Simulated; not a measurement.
Isomers of C4H4O, relaxed with PBE0-D4/def2-TZVP; electronic energies, one conformer each and not always the lowest. Functionals use def2-TZVPP; CBS adds triple-zeta CCSD(T) − MP2 to the MP2 limit of def2-TZVPP and def2-QZVPP.

(1) Order them by energy at frozen-core CCSD(T)/CBS, lowest first. (Best estimate.)
A. `C=C1CC1=O`
B. `C=C1C=C1O`
C. `CC#CC=O`
D. `c1ccoc1`
E. `C#CC(=C)O`

(2) How do HF/CBS(def2), B3LYP, MP2/CBS(def2), PBE-D4 place them (kJ/mol, against `c1ccoc1`)? (Estimate.)

Results:

(1) D (0.0 kJ/mol), C (126.2 kJ/mol), E (158.4 kJ/mol), A (200.2 kJ/mol), B (249.1 kJ/mol).

(2) Computed: 
| isomer | HF/CBS(def2) | B3LYP | MP2/CBS(def2) | PBE-D4 |
| --- | --- | --- | --- | --- |
| `C=C1C=C1O` | 231.9 | 235.5 | 256.6 | 232.9 |
| `C=C1CC1=O` | 187.0 | 181.7 | 214.3 | 179.3 |
| `CC#CC=O` | 96.1 | 111.0 | 133.6 | 132.5 |
| `C#CC(=C)O` | 145.4 | 155.6 | 167.6 | 175.4 |

B3LYP here is the variant with VWN-RPA as its local correlation; programs differ in this.

Wall times of runs on species here: PBE0-D4/def2-TZVP vibrational analysis (5 runs), 60 s to 4.6 min each. They ran on 2 to 4 threads of various Arm Neoverse and Intel Xeon processors (where recorded). Some shared hosts; development build.
